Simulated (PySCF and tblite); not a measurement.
Values are calculated unless marked as measured or tabulated.
## Conformer ensemble of 2-methoxyethanol, C3H8O2, numbered as in [CH3:1][O:2][CH2:3][CH2:4][OH:5]

Geometries PBE0-D3(BJ)/def2-SVP; weights from CAM-B3LYP-D3(BJ)/def2-TZVP energies and GFN2-xTB thermal corrections, with symmetry numbers and mirror pairs. Conformers within 3 kcal/mol (GFN2-xTB free energy) were kept, 8 at most. GIAO shieldings: B3LYP/pcSseg-2. Couplings: B3LYP/pcJ-1 (gas phase; spin-dipole term only for pairs with B, N, F, Si or P). Couplings are for ¹³C, ¹H, ¹⁷O; a prime marks the second kind of pair between the same two sets of atoms. Shifts are against TMS (¹H), TMS (¹³C) at the same level. Codes: tblite and PySCF.

Torsions listed: C1–O2–C3–C4, O2–C3–C4–O5, C3–C4–O5–H5. Of a mirror pair one member is shown.

```csv
conformer,shape,symmetry,E(GFN2) kcal/mol,E(DFT) kcal/mol,G(298.15 K) kcal/mol,weight %,dipole D
1,"174°, -58°, 48°",C1 (pair),0.00,0.00,0.00,91.0,2.45
2,"82°, 53°, -40°",C1 (pair),0.32,1.51,1.55,6.7,2.41
3,"-178°, 180°, 68°",C1 (pair),1.48,2.80,2.49,1.4,2.03
4,"-82°, 73°, -169°",C1 (pair),2.78,3.27,3.10,0.5,1.74
5,"77°, -70°, -62°",C1 (pair),1.78,3.63,3.72,0.2,1.96
6,"84°, 179°, -178°",C1 (pair),2.56,4.21,3.89,0.1,1.90
7,"-79°, -178°, 65°",C1 (pair),1.11,4.15,4.07,0.1,0.49
8,"81°, 176°, 67°",C1 (pair),1.72,4.39,4.25,0.1,2.35
```

Weights (%) against temperature:

```
 T (K)     1     2    3    4    5    6    7    8  S(mix) cal/mol/K
   180  98.5   1.4  0.1  0.0  0.0  0.0  0.0  0.0              1.54
   230  96.1   3.4  0.4  0.1  0.0  0.0  0.0  0.0              1.75
298.15  91.0   6.7  1.4  0.5  0.2  0.1  0.1  0.1              2.14
   330  88.1   8.2  2.0  0.8  0.3  0.2  0.2  0.1              2.35
   400  81.0  11.1  3.8  1.7  0.8  0.7  0.5  0.4              2.83
```

Averaged shifts at 298.15 K. ¹H: 3.66 (H4, 2H), 3.44 (H1, 3H), 3.32 (H3, 2H) ppm. ¹³C: 80.0 (C3), 66.8 (C4), 61.8 (C1) ppm.

Averaged couplings (Hz): ¹J(C1,O2) 22.0, ¹J(C1,H1) 145.6, ³J(C1,H3) 2.7, ¹J(O2,C3) 21.7, ²J(O2,C4) -7.0, ²J(H1,O2) -6.6, ²J(O2,H3) -3.5, ³J(O2,H4) -6.0, ⁴J(O2,H5) 1.2, ¹J(C3,C4) 40.9, ²J(C3,O5) -1.1, ³J(H1,C3) 5.7, ¹J(C3,H3) 143.6, ²J(C3,H4) -0.7, ³J(C3,H5) 3.1, ¹J(C4,O5) 21.3, ²J(H3,C4) -1.2, ¹J(C4,H4) 146.1, ²J(C4,H5) -3.6, ³J(H3,O5) -1.6, ²J(H4,O5) -8.7, ¹J(O5,H5) -71.9, ²J(H1,H1) -11.3, ²J(H3,H3) -9.5, ³J(H3,H4) 3.2, ³J(H3,H4′) 6.7, ⁴J(H3,H5) -0.6, ²J(H4,H4) -12.8, ³J(H4,H5) 8.0.

Coordinates of conformer 1 (Å):

```xyz
13

C     1.831    0.628    0.067
O     0.535    0.607   -0.443
C    -0.093   -0.644   -0.366
C    -1.520   -0.445   -0.823
O    -2.166    0.515   -0.041
H     2.504   -0.052   -0.491
H     1.860    0.333    1.135
H     2.216    1.653   -0.026
H    -0.081   -1.015    0.680
H     0.426   -1.394   -0.997
H    -2.074   -1.393   -0.732
H    -1.512   -0.169   -1.897
H    -1.554    1.262    0.003
```

H on N, O and S are left out: they exchange, and hydrogen bonds move them by several ppm. Shifts are unscaled: against experiment ¹³C can be off by 15 ppm or more and ¹H by 0.8 ppm. For its torsions the set is small; conformers may be missing.

Search and properties took 6.8 min on 1 thread of Arm Neoverse V1 (shared host) (rough), launched as `OMP_NUM_THREADS=1 python ens_run.py task.json out`.
